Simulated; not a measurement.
# Nudged elastic band run: C$_{2}$H$_{4}$FNO

Input file:

```yaml
crystal:
  periodic: [false, false, false]
  atoms:
    - { symbol: C, position_ang: [-0.847581, -0.141781, -0.770325] }
    - { symbol: O, position_ang: [0.246985, 0.728145, -0.537403] }
    - { symbol: C, position_ang: [1.008421, 0.484933, 0.536191] }
    - { symbol: "N", position_ang: [0.953564, -0.396803, 1.428106] }
    - { symbol: F, position_ang: [1.960737, 1.402796, 0.561492] }
    - { symbol: H, position_ang: [-1.340215, 0.215559, -1.682733] }
    - { symbol: H, position_ang: [-0.506497, -1.180225, -0.92299] }
    - { symbol: H, position_ang: [-1.565934, -0.112771, 0.067027] }
    - { symbol: H, position_ang: [0.179019, -1.046253, 1.303535] }
basis:
  gaussian: { orbitals: def2-SVP }
hamiltonian:
  xc: b3lyp
  dispersion: d4
neb:
  order_check: false
  images: 9
  f_tol: 0.03
  max_iterations: 60
  optimiser: fire
  climbing: true
  final_atoms:
    - { symbol: C, position_ang: [-1.06693624, -0.10243032, -0.76386971] }
    - { symbol: O, position_ang: [0.11792721, 0.67879347, -0.62235669] }
    - { symbol: C, position_ang: [0.92320147, 0.34219848, 0.37093328] }
    - { symbol: "N", position_ang: [0.74006944, -0.59286725, 1.19067622] }
    - { symbol: F, position_ang: [1.97373823, 1.16732739, 0.35962172] }
    - { symbol: H, position_ang: [-1.60148236, 0.31106608, -1.6277841] }
    - { symbol: H, position_ang: [1.50194581, -0.65667953, 1.86593478] }
    - { symbol: H, position_ang: [-1.68554503, -0.0339325, 0.14365344] }
    - { symbol: H, position_ang: [-0.81441952, -1.15987583, -0.93390894] }
  initial_path:
    images:
      - { positions_ang: [[-0.847581, -0.141781, -0.770325], [0.246985, 0.728145, -0.537403], [1.008421, 0.484933, 0.536191], [0.953564, -0.396803, 1.428106], [1.960737, 1.402796, 0.561492], [-1.340215, 0.215559, -1.682733], [-0.506497, -1.180225, -0.92299], [-1.565934, -0.112771, 0.067027], [0.179019, -1.046253, 1.303535]] }
      - { positions_ang: [[-0.8586502, -0.16242217, -0.79611037], [0.2261554, 0.71690945, -0.55749456], [0.99328686, 0.47339678, 0.50860388], [0.94810044, -0.42788435, 1.3871104], [1.96414642, 1.37611732, 0.56918925], [-1.36765481, 0.21189289, -1.70384806], [-0.39773178, -1.04190544, -0.71303528], [-1.57489312, -0.12830035, 0.03939359], [0.15573978, -1.06420413, 1.24909116]] }
      - { positions_ang: [[-0.8697194, -0.18306333, -0.82189574], [0.20532581, 0.7056739, -0.57758611], [0.97815272, 0.46186056, 0.48101675], [0.94263689, -0.4589657, 1.3461148], [1.96755584, 1.34943863, 0.5768865], [-1.39509462, 0.20822678, -1.72496312], [-0.28896657, -0.90358588, -0.50308056], [-1.58385224, -0.1438297, 0.01176018], [0.13246057, -1.08215525, 1.19464731]] }
      - { positions_ang: [[-0.88078861, -0.2037045, -0.84768111], [0.18449621, 0.69443836, -0.59767767], [0.96301858, 0.45032434, 0.45342963], [0.93717333, -0.49004706, 1.3051192], [1.97096526, 1.32275995, 0.58458374], [-1.42253442, 0.20456066, -1.74607818], [-0.18020135, -0.76526632, -0.29312584], [-1.59281135, -0.15935906, -0.01587324], [0.10918135, -1.10010638, 1.14020347]] }
      - { positions_ang: [[-0.89185781, -0.22434567, -0.87346648], [0.16366661, 0.68320281, -0.61776922], [0.94788445, 0.43878812, 0.4258425], [0.93170977, -0.52112841, 1.2641236], [1.97437468, 1.29608126, 0.59228099], [-1.44997423, 0.20089455, -1.76719324], [-0.07143614, -0.62694676, -0.08317113], [-1.60177047, -0.17488841, -0.04350665], [0.08590213, -1.11805751, 1.08575962]] }
      - { positions_ang: [[-0.90292701, -0.24498683, -0.89925185], [0.14283702, 0.67196726, -0.63786078], [0.93275031, 0.42725191, 0.39825538], [0.92624622, -0.55220976, 1.223128], [1.9777841, 1.26940258, 0.59997824], [-1.47741404, 0.19722844, -1.7883083], [0.03732908, -0.4886272, 0.12678359], [-1.61072959, -0.19041776, -0.07114006], [0.06262292, -1.13600863, 1.03131578]] }
      - { positions_ang: [[-0.93572886, -0.21647553, -0.87217542], [0.13785506, 0.6733325, -0.63475996], [0.93084054, 0.41024122, 0.39279096], [0.88901086, -0.56034126, 1.21663764], [1.97697493, 1.24898754, 0.55190694], [-1.5022277, 0.21999597, -1.75620346], [0.33025242, -0.52223766, 0.47461383], [-1.62569268, -0.15912071, -0.02818136], [-0.11278557, -1.14078207, 0.63827083]] }
      - { positions_ang: [[-0.9685307, -0.18796423, -0.84509899], [0.13287309, 0.67469774, -0.63165914], [0.92893077, 0.39323054, 0.38732654], [0.8517755, -0.56847275, 1.21014729], [1.97616575, 1.2285725, 0.50383563], [-1.52704137, 0.2427635, -1.72409862], [0.62317577, -0.55584813, 0.82244407], [-1.64065576, -0.12782366, 0.01477734], [-0.28819406, -1.14555551, 0.24522589]] }
      - { positions_ang: [[-1.00133255, -0.15945293, -0.81802257], [0.12789113, 0.67606299, -0.62855832], [0.927021, 0.37621985, 0.38186212], [0.81454015, -0.57660425, 1.20365693], [1.97535658, 1.20815747, 0.45576433], [-1.55185503, 0.26553102, -1.69199378], [0.91609912, -0.5894586, 1.1702743], [-1.65561885, -0.0965266, 0.05773604], [-0.46360255, -1.15032895, -0.14781905]] }
      - { positions_ang: [[-1.03413439, -0.13094162, -0.79094614], [0.12290917, 0.67742823, -0.62545751], [0.92511124, 0.35920917, 0.3763977], [0.77730479, -0.58473575, 1.19716657], [1.97454741, 1.18774243, 0.40769302], [-1.5766687, 0.28829855, -1.65988894], [1.20902247, -0.62306906, 1.51810454], [-1.67058194, -0.06522955, 0.10069474], [-0.63901104, -1.15510239, -0.540864]] }
      - { positions_ang: [[-1.06693624, -0.10243032, -0.76386971], [0.11792721, 0.67879347, -0.62235669], [0.92320147, 0.34219848, 0.37093328], [0.74006944, -0.59286725, 1.19067622], [1.97373823, 1.16732739, 0.35962172], [-1.60148236, 0.31106608, -1.6277841], [1.50194581, -0.65667953, 1.86593478], [-1.68554503, -0.0339325, 0.14365344], [-0.81441952, -1.15987583, -0.93390894]] }
```

Launched with:

```bash
$ dft run input.yaml --threads 2 --pin off --max-ram 3072MiB --backend cpu --events-out ev --progress --plain --runs-dir out
```

Output, in part (warnings, iteration lines):

```
NEB end point (image 0): max|allowed force component| = 3.784e-3 eV/Å (the criterion of neb.relax_end_points is 1.000e-2)
NEB end point (image 10): max|allowed force component| = 8.261e-3 eV/Å (the criterion of neb.relax_end_points is 1.000e-2)
NEB iter   1: max|band force component| = 6.761e3 eV/Å  barrier→ = 565.2100 eV  barrier← = 565.3981 eV  Δτ_max = 0.2000 Å  (307 SCF iters)
NEB iter   2: max|band force component| = 2.029e2 eV/Å  barrier→ = 39.8950 eV  barrier← = 40.0831 eV  Δτ_max = 0.2000 Å  (224 SCF iters)
NEB iter   3: max|band force component| = 2.840e1 eV/Å  barrier→ = 11.4784 eV  barrier← = 11.6665 eV  Δτ_max = 0.2000 Å  (278 SCF iters)
NEB iter   4: max|band force component| = 7.213e0 eV/Å  barrier→ = 8.4569 eV  barrier← = 8.6450 eV  Δτ_max = 0.1222 Å  (296 SCF iters)
NEB iter   5: max|band force component| = 5.216e0 eV/Å  barrier→ = 7.7054 eV  barrier← = 7.8936 eV  Δτ_max = 0.0865 Å  (281 SCF iters)
NEB iter   6: max|band force component| = 3.658e0 eV/Å  barrier→ = 7.2485 eV  barrier← = 7.4366 eV  Δτ_max = 0.0653 Å  (280 SCF iters)
NEB iter   7: max|band force component| = 3.888e0 eV/Å  barrier→ = 6.9260 eV  barrier← = 7.1141 eV  Δτ_max = 0.0710 Å  (281 SCF iters)
NEB iter   8: max|band force component| = 5.165e0 eV/Å  barrier→ = 6.6784 eV  barrier← = 6.8665 eV  Δτ_max = 0.0964 Å  (281 SCF iters)
NEB iter   9: max|band force component| = 5.305e0 eV/Å  barrier→ = 6.4718 eV  barrier← = 6.6599 eV  Δτ_max = 0.0261 Å  (289 SCF iters)
NEB iter  10: max|band force component| = 3.087e0 eV/Å  barrier→ = 6.4239 eV  barrier← = 6.6120 eV  Δτ_max = 0.0405 Å  (251 SCF iters)
NEB iter  11: max|band force component| = 1.818e0 eV/Å  barrier→ = 6.3322 eV  barrier← = 6.5203 eV  Δτ_max = 0.0074 Å  (266 SCF iters)
NEB iter  12: max|band force component| = 1.798e0 eV/Å  barrier→ = 6.2894 eV  barrier← = 6.4775 eV  Δτ_max = 0.0147 Å  (234 SCF iters)
NEB iter  13: max|band force component| = 1.755e0 eV/Å  barrier→ = 6.2055 eV  barrier← = 6.3936 eV  Δτ_max = 0.0219 Å  (267 SCF iters)
NEB iter  14: max|band force component| = 1.682e0 eV/Å  barrier→ = 6.0833 eV  barrier← = 6.2714 eV  Δτ_max = 0.0290 Å  (278 SCF iters)
NEB iter  15: max|band force component| = 1.573e0 eV/Å  barrier→ = 5.9270 eV  barrier← = 6.1151 eV  Δτ_max = 0.0358 Å  (278 SCF iters)
NEB iter  16: max|band force component| = 1.415e0 eV/Å  barrier→ = 5.7406 eV  barrier← = 5.9287 eV  Δτ_max = 0.0423 Å  (281 SCF iters)
NEB iter  17: max|band force component| = 1.203e0 eV/Å  barrier→ = 5.5261 eV  barrier← = 5.7142 eV  Δτ_max = 0.0536 Å  (284 SCF iters)
NEB iter  18: max|band force component| = 1.268e0 eV/Å  barrier→ = 5.2560 eV  barrier← = 5.4441 eV  Δτ_max = 0.0660 Å  (282 SCF iters)
NEB iter  19: max|band force component| = 1.410e0 eV/Å  barrier→ = 5.0617 eV  barrier← = 5.2498 eV  Δτ_max = 0.0782 Å  (280 SCF iters)
NEB iter  20: max|band force component| = 1.684e0 eV/Å  barrier→ = 5.1382 eV  barrier← = 5.3263 eV  Δτ_max = 0.1012 Å  (283 SCF iters)
NEB iter  21: max|band force component| = 2.001e0 eV/Å  barrier→ = 5.1819 eV  barrier← = 5.3700 eV  Δτ_max = 0.0171 Å  (276 SCF iters)
NEB iter  22: max|band force component| = 1.954e0 eV/Å  barrier→ = 5.1743 eV  barrier← = 5.3624 eV  Δτ_max = 0.0337 Å  (249 SCF iters)
NEB iter  23: max|band force component| = 1.774e0 eV/Å  barrier→ = 5.1613 eV  barrier← = 5.3494 eV  Δτ_max = 0.0482 Å  (261 SCF iters)
NEB iter  24: max|band force component| = 1.486e0 eV/Å  barrier→ = 5.1450 eV  barrier← = 5.3331 eV  Δτ_max = 0.0602 Å  (271 SCF iters)
NEB iter  25: max|band force component| = 1.045e0 eV/Å  barrier→ = 5.1239 eV  barrier← = 5.3121 eV  Δτ_max = 0.0677 Å  (280 SCF iters)
NEB iter  26: max|band force component| = 9.300e-1 eV/Å  barrier→ = 5.0922 eV  barrier← = 5.2803 eV  Δτ_max = 0.0678 Å  (275 SCF iters)
NEB iter  27: max|band force component| = 1.412e0 eV/Å  barrier→ = 5.0434 eV  barrier← = 5.2315 eV  Δτ_max = 0.0648 Å  (277 SCF iters)
NEB iter  28: max|band force component| = 1.456e0 eV/Å  barrier→ = 4.9641 eV  barrier← = 5.1522 eV  Δτ_max = 0.0708 Å  (274 SCF iters)
NEB iter  29: max|band force component| = 1.132e0 eV/Å  barrier→ = 4.8267 eV  barrier← = 5.0148 eV  Δτ_max = 0.0865 Å  (272 SCF iters)
NEB iter  30: max|band force component| = 9.774e-1 eV/Å  barrier→ = 4.5710 eV  barrier← = 4.7591 eV  Δτ_max = 0.0148 Å  (270 SCF iters)
NEB iter  31: max|band force component| = 1.316e0 eV/Å  barrier→ = 4.4904 eV  barrier← = 4.6785 eV  Δτ_max = 0.0053 Å  (256 SCF iters)
NEB iter  32: max|band force component| = 9.962e-1 eV/Å  barrier→ = 4.4720 eV  barrier← = 4.6601 eV  Δτ_max = 0.0077 Å  (218 SCF iters)
NEB iter  33: max|band force component| = 9.800e-1 eV/Å  barrier→ = 4.4345 eV  barrier← = 4.6226 eV  Δτ_max = 0.0038 Å  (225 SCF iters)
NEB iter  34: max|band force component| = 9.837e-1 eV/Å  barrier→ = 4.4161 eV  barrier← = 4.6042 eV  Δτ_max = 0.0077 Å  (206 SCF iters)
NEB iter  35: max|band force component| = 9.892e-1 eV/Å  barrier→ = 4.3786 eV  barrier← = 4.5667 eV  Δτ_max = 0.0116 Å  (219 SCF iters)
NEB iter  36: max|band force component| = 9.935e-1 eV/Å  barrier→ = 4.3209 eV  barrier← = 4.5090 eV  Δτ_max = 0.0155 Å  (220 SCF iters)
NEB iter  37: max|band force component| = 9.934e-1 eV/Å  barrier→ = 4.2416 eV  barrier← = 4.4297 eV  Δτ_max = 0.0196 Å  (236 SCF iters)
NEB iter  38: max|band force component| = 9.876e-1 eV/Å  barrier→ = 4.1389 eV  barrier← = 4.3270 eV  Δτ_max = 0.0236 Å  (243 SCF iters)
NEB iter  39: max|band force component| = 9.639e-1 eV/Å  barrier→ = 4.0829 eV  barrier← = 4.2710 eV  Δτ_max = 0.0307 Å  (237 SCF iters)
NEB iter  40: max|band force component| = 9.015e-1 eV/Å  barrier→ = 4.1251 eV  barrier← = 4.3133 eV  Δτ_max = 0.0389 Å  (250 SCF iters)
NEB iter  41: max|band force component| = 7.315e-1 eV/Å  barrier→ = 4.1778 eV  barrier← = 4.3659 eV  Δτ_max = 0.0469 Å  (256 SCF iters)
NEB iter  42: max|band force component| = 6.759e-1 eV/Å  barrier→ = 4.2427 eV  barrier← = 4.4309 eV  Δτ_max = 0.0507 Å  (255 SCF iters)
NEB iter  43: max|band force component| = 8.920e-1 eV/Å  barrier→ = 4.3231 eV  barrier← = 4.5112 eV  Δτ_max = 0.0471 Å  (265 SCF iters)
NEB iter  44: max|band force component| = 1.462e0 eV/Å  barrier→ = 4.4231 eV  barrier← = 4.6112 eV  Δτ_max = 0.0495 Å  (268 SCF iters)
NEB iter  45: max|band force component| = 1.303e0 eV/Å  barrier→ = 4.5410 eV  barrier← = 4.7291 eV  Δτ_max = 0.0579 Å  (266 SCF iters)
NEB iter  46: max|band force component| = 6.091e-1 eV/Å  barrier→ = 4.6470 eV  barrier← = 4.8351 eV  Δτ_max = 0.0693 Å  (268 SCF iters)
NEB iter  47: max|band force component| = 9.622e-1 eV/Å  barrier→ = 4.6800 eV  barrier← = 4.8681 eV  Δτ_max = 0.0203 Å  (269 SCF iters)
NEB iter  48: max|band force component| = 1.447e0 eV/Å  barrier→ = 4.6571 eV  barrier← = 4.8452 eV  Δτ_max = 0.0070 Å  (236 SCF iters)
NEB iter  49: max|band force component| = 5.195e-1 eV/Å  barrier→ = 4.6521 eV  barrier← = 4.8402 eV  Δτ_max = 0.0088 Å  (214 SCF iters)
NEB iter  50: max|band force component| = 7.891e-1 eV/Å  barrier→ = 4.6421 eV  barrier← = 4.8302 eV  Δτ_max = 0.0043 Å  (221 SCF iters)
NEB iter  51: max|band force component| = 4.408e-1 eV/Å  barrier→ = 4.6373 eV  barrier← = 4.8254 eV  CI = image 4  Δτ_max = 0.0051 Å  (204 SCF iters)
NEB iter  52: max|band force component| = 6.671e-1 eV/Å  barrier→ = 4.6283 eV  barrier← = 4.8164 eV  CI = image 4  Δτ_max = 0.0031 Å  (221 SCF iters)
NEB iter  53: max|band force component| = 4.544e-1 eV/Å  barrier→ = 4.6241 eV  barrier← = 4.8122 eV  CI = image 4  Δτ_max = 0.0055 Å  (193 SCF iters)
NEB iter  54: max|band force component| = 4.468e-1 eV/Å  barrier→ = 4.6157 eV  barrier← = 4.8038 eV  CI = image 4  Δτ_max = 0.0026 Å  (213 SCF iters)
NEB iter  55: max|band force component| = 4.465e-1 eV/Å  barrier→ = 4.6114 eV  barrier← = 4.7995 eV  CI = image 4  Δτ_max = 0.0052 Å  (191 SCF iters)
NEB iter  56: max|band force component| = 4.473e-1 eV/Å  barrier→ = 4.6029 eV  barrier← = 4.7910 eV  CI = image 4  Δτ_max = 0.0077 Å  (207 SCF iters)
NEB iter  57: max|band force component| = 4.524e-1 eV/Å  barrier→ = 4.5900 eV  barrier← = 4.7781 eV  CI = image 4  Δτ_max = 0.0100 Å  (215 SCF iters)
NEB iter  58: max|band force component| = 4.740e-1 eV/Å  barrier→ = 4.5726 eV  barrier← = 4.7607 eV  CI = image 4  Δτ_max = 0.0123 Å  (218 SCF iters)
NEB iter  59: max|band force component| = 5.490e-1 eV/Å  barrier→ = 4.5501 eV  barrier← = 4.7382 eV  CI = image 4  Δτ_max = 0.0146 Å  (221 SCF iters)
NEB iter  60: max|band force component| = 6.236e-1 eV/Å  barrier→ = 4.5220 eV  barrier← = 4.7101 eV  CI = image 4  Δτ_max = 0.0189 Å  (218 SCF iters)
Error: NEB band did not converge after 60 iterations: max|band force component| = 6.24e-1 eV/Å (threshold 3.0e-2); raise `neb.max_iterations` in a new run, which can start from the last band evaluated (`neb.initial_path`, with `crystal.atoms` and `neb.final_atoms` set to its first and last images), …
```

The run ended unconverged. The band didn't meet its force threshold, so its energies are provisional: the largest band force was still 0.62 eV/Å, and over the last iterations the top moved between 4.52 and 4.57 eV. The orbitals stay closed-shell, which can raise the energy where a bond breaks towards radicals; this wasn't checked here.

Final band (atoms are numbered from 1 in the order of the input):

```tsv
image	path coordinate (Å)	energy (eV)	C1–H7 (Å)	N4–H9 (Å)	C1–H9 (Å)
0	0.00	0.00	1.10	1.02	2.48
1	0.41	0.05	1.10	1.02	2.34
2	0.85	0.43	1.11	1.02	2.07
3	1.33	2.09	1.25	1.05	1.82
4	1.88	4.52	1.70	1.20	1.63
5	2.58	1.30	1.99	1.84	1.14
6	3.33	0.17	2.41	2.37	1.10
7	4.16	0.07	2.52	2.58	1.10
8	4.99	0.33	3.19	3.02	1.10
9	5.78	0.20	3.60	2.44	1.10
10	6.50	-0.19	3.72	2.69	1.10
```

Time of the run: 14 min on 2 threads of Intel(R) Xeon(R) Platinum 8488C (Sapphire Rapids), with other jobs on the host, peak memory 0.27 GiB.
